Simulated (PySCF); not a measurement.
Bonds broken one at a time in the series formyl-X. All species are isolated molecules in the gas phase. One relaxed conformer stands for each flexible species; it need not be the lowest. Strings in code marks are SMILES.

Method: TPSSh-D3(BJ)/def2-TZVP // PBE0-D3(BJ)/def2-TZVP (PySCF). 

A: radical fragment (`C[O]`)
B: radical fragment (`[C]#N`)
C: radical fragment (`C[S]`)
D: whole molecule (`O=CN`)
E: whole molecule (`CC=O`)
F: radical fragment (`C[CH]C`)

Task: Pick the species with the highest dipole moment.

Result: D (3.92 D); next is E (2.74 D).
